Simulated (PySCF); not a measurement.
## ethenylcyclopropane: gas-phase deprotonation enthalpies at several levels

Structure: `C=CC1CC1` (C5H8). Optimised structure (Å), atoms numbered from 1:
```
C     2.1588    0.6166   -0.3912
C     1.0278    0.2975    0.2462
C    -0.2422   -0.0715   -0.4030
C    -1.1381   -1.1053    0.2357
C    -1.5533    0.3285    0.2296
H     2.2153    0.6249   -1.4843
H     3.0664    0.8807    0.1569
H     1.0167    0.3020    1.3445
H    -0.2149   -0.0685   -1.4976
H    -0.8063   -1.5446    1.1809
H    -1.6558   -1.8056   -0.4254
H    -1.5101    0.8846    1.1705
H    -2.3636    0.6382   -0.4359
```

All levels share the PBE0-D3(BJ)/ma-def2-SVP structures and the PBE0-D3(BJ)/ma-def2-SVP thermal terms; only the single-point energies (PySCF) change. Values are gas-phase deprotonation enthalpies (298 K, kJ/mol).

Measured (NIST Chemistry WebBook): deprotonation enthalpy (ΔH) 1647 kJ/mol.

| level | C3 | C2 | C1 | C4 | time |
| --- | --- | --- | --- | --- | --- |
| PBE0-D3(BJ)/ma-def2-TZVP | 1644 | 1682 | 1700 | 1696 | 83 s |
| ωB97X-D3(BJ)/ma-def2-SVP | 1662 | 1691 | 1703 | 1707 | 40 s |
| ωB97M-D3(BJ)/def2-SV(P) (grid 1) | 1669 | 1705 | 1723 | 1720 | 11 s |
| ωB97X-D3(BJ)/ma-def2-TZVP | 1669 | 1694 | 1707 | 1708 | – |

Times are wall times for all single points of a level on 1 thread of Arm Neoverse V2, a shared host; the dash marks the run that also made the structures.

The widest spread is that of C3: 24 kJ/mol, from 1644 to 1669.

Note: the order of C1 and C4 is undecided: the gaps lie inside the method's error (some 10 kJ/mol, one structure a species); one E/Z form of each vinyl-type anion was tried, and another may lie lower.

Bases without diffuse functions serve anions poorly.

Differences come from unrounded values, so a last digit can differ from that of the printed terms.
